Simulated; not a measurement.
Input file for the program: R-BHLYP/def2-TZVPPD on CHF3 (SMILES FC(F)F) with ghost functions. Files ending in .json are basis or fitting sets from the Basis Set Exchange.

Input:
```yaml
crystal:
  periodic: [false, false, false]
  atoms:
    - {symbol: F, position_ang: [1.28535971, 0.47925564, 3.79075320]}
    - {symbol: C, position_ang: [0.06228137, 0.10191875, 3.37484227]}
    - {symbol: F, position_ang: [-0.82740929, 0.99873007, 3.83906074]}
    - {symbol: F, position_ang: [-0.21737499, -1.08793222, 3.93820790]}
    - {symbol: H, position_ang: [0.02154241, 0.03818913, 2.28540764]}
basis:
  gaussian:
    orbitals: def2-TZVPPD.json
    ghost_atoms:
      - {symbol: N, position_ang: [-0.07332316, -0.09997725, 0.02944916]}
      - {symbol: H, position_ang: [0.71954927, -0.60629838, -0.34933041]}
      - {symbol: H, position_ang: [-0.91135449, -0.58099922, -0.27843413]}
      - {symbol: H, position_ang: [-0.07790056, 0.81735182, -0.40294962]}
hamiltonian:
  xc: {name: BHLYP}
scf: {lower_state_search: off}
```

Output:

```
WARN dft: RAYON_NUM_THREADS=1 ignored (pool sized by the plan → 1); use --threads N
Functional definition: BHLYP
these checks for a lower state are left out or cut short: stability, starts, cluster_reference, orbital_swaps, neighbouring_geometries, increment
integrals: 0.17 GiB planned
1278 factors; their error is unknown
mean field: 1.49 GiB planned
mean field evaluation 1: about -9202.5151 eV, gradient 3.9e1 eV
mean field evaluation 2: about -9202.2428 eV, gradient 4.3e1 eV
mean field evaluation 4: about -9204.5260 eV, gradient 3.5e-1 eV
mean field evaluation 8: about -9204.5760 eV, gradient 4.3e-1 eV
mean field evaluation 16: about -9204.5761 eV, gradient 1.6e-6 eV
mean field -9204.57610822 eV, -338.2619328914 hartree, gradient 1.6e-6 eV, S^2 0.000000; 0 other end points of the search recorded, 0 dependent functions left out
reference -9204.57626408 eV, -338.2619386190 hartree; 17, 17 occupied and 245, 245 virtual orbitals, 1278 factors
Total energy: -9204.57626408 eV, -338.2619386190 hartree
Checks for a lower state left out: stability, starts, cluster_reference, orbital_swaps, neighbouring_geometries, increment
```

Self-consistency was reached.

Cost: very roughly 5 core-seconds.
